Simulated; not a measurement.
One start relaxed at several levels (unnamed code in def2-TZVP; correlated levels with the program's default frozen cores; r2SCANh unrestricted, CAM-B3LYP unrestricted, MP2 restricted, CCSD(T) restricted): SiH3(Me), multiplicity 1.

```xyz
8

Si    -0.8963     0.1110    -0.0348
C      0.9855    -0.0954     0.0339
H     -1.4641    -0.8253    -1.0117
H     -1.2385     1.4931    -0.3547
H     -1.4758    -0.2105     1.2879
H      1.2247    -1.1310     0.3031
H      1.4301     0.5614     0.7559
H      1.4344     0.0968    -0.9796
```
Charge 0, spin multiplicity 1.

MP2 started from a stationary point reached with r2SCANh/def2-TZVP; CCSD(T) started from a stationary point reached with r2SCANh/def2-TZVP. Bonds are judged by distance (1.2 times the sum of covalent radii, 1.32 for bridging hydrogen, 1.5 where pieces are held stiffly; atoms across a flat four-ring of two O, N, S or halogen bridges, and doubly bridged s-block atoms, are not joined).

```tsv
level	first stationary point	lowering from it (kcal/mol)	final structure	point group	C–Si bonds (Å)	C–H bonds (Å)	Si–H bonds (Å)	lowest mode (cm⁻¹)	rough cost (core-s, shared machine)
r2SCANh	minimum	0.0	same bonds, tetrahedral	C3v	1.868	1.090	1.485	204	100
CAM-B3LYP	minimum	0.0	same bonds, tetrahedral	C3v	1.868	1.090	1.481	202	100
MP2	minimum	0.0	same bonds, tetrahedral	C3v	1.874	1.091	1.480	206	100 (from a pre-relaxed start)
CCSD(T)	minimum	0.0	same bonds, tetrahedral	C3v	…	…	…	202	1000 (from a pre-relaxed start)
```

Task: Estimate the withheld CCSD(T) entries.

Result: 
- CCSD(T), C–Si bonds (Å): 1.879
- CCSD(T), C–H bonds (Å): 1.095
- CCSD(T), Si–H bonds (Å): 1.484

No other multiplicity that converged ends lower.
r2SCANh, CAM-B3LYP: At the end point <S²> = 0.00.
